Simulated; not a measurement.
Input file for the program: R-wB97M-V/def2-TZVPPD on H2O (SMILES O) with ghost functions, monomers drawn apart or pushed together. Files ending in .json are basis or fitting sets from the Basis Set Exchange.

Input:
```yaml
crystal:
  periodic: [false, false, false]
  atoms:
    - {symbol: O, position_ang: [0.27258377, -0.06742873, -0.14027759]}
    - {symbol: H, position_ang: [0.04932037, -0.00882838, 0.80924720]}
    - {symbol: H, position_ang: [-0.56640305, -0.01017166, -0.60626815]}
basis:
  gaussian:
    orbitals: def2-TZVPPD.json
    ghost_atoms:
      - {symbol: N, position_ang: [-0.35795505, 0.17862014, 4.30666361]}
      - {symbol: H, position_ang: [-1.24321163, 0.48228068, 4.69580993]}
      - {symbol: H, position_ang: [-0.14160780, -0.72866894, 4.70390833]}
      - {symbol: H, position_ang: [0.35439096, 0.82826965, 4.62065495]}
hamiltonian:
  xc: {name: wB97M-V}
scf: {lower_state_search: off}
```

It printed:

```
WARN dft: RAYON_NUM_THREADS=2 ignored (pool sized by the plan → 2); use --threads N
Functional definition: wB97M-V
these checks for a lower state are left out or cut short: stability, starts, cluster_reference, orbital_swaps, neighbouring_geometries, increment
integrals: 0.05 GiB planned
635 factors; their error is unknown
integrals: 0.08 GiB planned
218 factors; integrals over basis functions are off by at most 2.6e-5 eV
mean field: 0.54 GiB planned
mean field evaluation 1: about -2076.7701 eV, gradient 4.4e1 eV
mean field evaluation 2: about -2075.9748 eV, gradient 5.1e1 eV
mean field evaluation 4: about -2079.9295 eV, gradient 2.9e-1 eV
mean field evaluation 8: about -2079.9313 eV, gradient 2.1e-2 eV
mean field -2079.93132725 eV, -76.4360664485 hartree, gradient 6.3e-6 eV, S^2 0.000000; 0 other end points of the search recorded, 0 dependent functions left out
reference -2079.93137396 eV, -76.4360681648 hartree; 5, 5 occupied and 157, 157 virtual orbitals, 635 factors
Total energy: -2079.93137396 eV, -76.4360681648 hartree
Checks for a lower state left out: stability, starts, cluster_reference, orbital_swaps, neighbouring_geometries, increment
```

The calculation finished and met its thresholds.

Cost: about 4 core-seconds (a rough figure).
